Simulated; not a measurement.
Basis-set extrapolation for C$_{8}$H$_{18}$ (`CC(C)C(C)C(C)C`) (PBE0-D4/def2-TZVP geometry, frozen core). Multiplicity 1, RHF reference.

|  | def2-TZVPP | def2-QZVPP |
| --- | --- | --- |
| HF | -313.539260 | -313.554076 |
| MP2 correlation | -1.428302 | -1.515160 |
| CCSD(T) correlation | -1.577233 | not run |

Energies in hartree. Use E(X) = E(∞) + A·exp(−7.88·√X) for Hartree–Fock and E(X) = E(∞) + B·X^(−2.97) for correlation, with X = 3 and 4, and add CCSD(T) minus MP2 of the smaller set to the MP2 limit.

**Question.** What is the CCSD(T) energy at the basis-set limit?

**Answer.** HF limit: -313.554076 + (-0.014816) × 0.13774 = -313.55612. MP2 limit: -1.515160 + (-0.086858) × 0.74074 = -1.57950. Higher-order term: -1.577233 − (-1.428302) = -0.14893. Total: -315.28455 hartree, 105.5 kcal/mol below CCSD(T)/def2-TZVPP.

Wall-clock time of a run on this molecule: CCSD(T)/def2-TZVPP single point, 22 s. It ran on one NVIDIA H100 GPU, with 6 threads (processor not recorded). Shared GPU; development build.
